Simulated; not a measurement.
A nudged elastic band was laid between two geometries of BClFH (4 atoms, charge 0, multiplicity 1).

Computed with RKS PBE0-D4/def2-SVPD.

```
movable images  : 7
climbing image  : yes
spring          : 5.0 eV/Å²
optimiser       : quadratic models (default)
start path      : through a guess of the saddle point
force threshold : 0.05 eV/Å
iteration limit : 60
end points      : relaxed
```

Initial state:

```xyz
4
Properties=species:S:1:pos:R:3
B 0.246 0.000 0.276
H -0.012 0.000 1.446
Cl 1.906 0.000 -0.276
F -0.715 0.000 -0.623
```

Final state:

```xyz
4
Properties=species:S:1:pos:R:3
B -0.668 0.000 -0.140
H 1.351 0.000 0.553
Cl 2.598 0.000 0.971
F -1.858 0.000 -0.562
```

(1) What changes between the two ends?

(2) What energy profile does the band end with?

(3) What is the geometry of the highest image?

The band took 13 iterations and about 2.3 core-minutes.

## Answers

(1) Bonds broken: B1–H2, B1–Cl3. Bonds formed: H2–Cl3. BClFH becomes BF + ClH.

(2) The forces met the threshold. The highest image is number 3 of 0 to 8, 350.4 kJ/mol above the first end and 37.9 kJ/mol above the last; the last end lies 312.6 kJ/mol above the first. Neighbouring images differ by up to 2.0 eV, so the band resolves the path poorly. A vibrational analysis at the climbing image gives one clearly imaginary mode, 817i cm⁻¹: a first-order saddle point. The orbitals stay closed-shell, which can raise the energy where a bond breaks towards radicals; this wasn't checked here.

```csv
image,path coordinate (Å),energy (kJ/mol),B1–H2 (Å),B1–Cl3 (Å),H2–Cl3 (Å)
0,0.00,0.0,1.20,1.75,2.58
1,0.43,71.0,1.17,1.85,2.19
2,0.85,266.4,1.17,2.19,1.91
3,1.28,350.4,1.32,2.53,1.62
4,1.65,331.9,1.67,2.81,1.38
5,2.02,321.9,1.92,3.11,1.33
6,2.39,317.4,2.02,3.27,1.32
7,2.76,314.1,2.08,3.38,1.32
8,3.13,312.6,2.14,3.45,1.31
```

(3) 
```xyz
4
Properties=species:S:1:pos:R:3
B -0.424 0.000 0.351
H 0.705 0.000 1.042
Cl 2.100 0.000 0.219
F -0.957 0.000 -0.790
```

Time of the run: 2.3 min on 1 thread of Arm Neoverse V2 (shared host), peak memory 0.14 GiB.
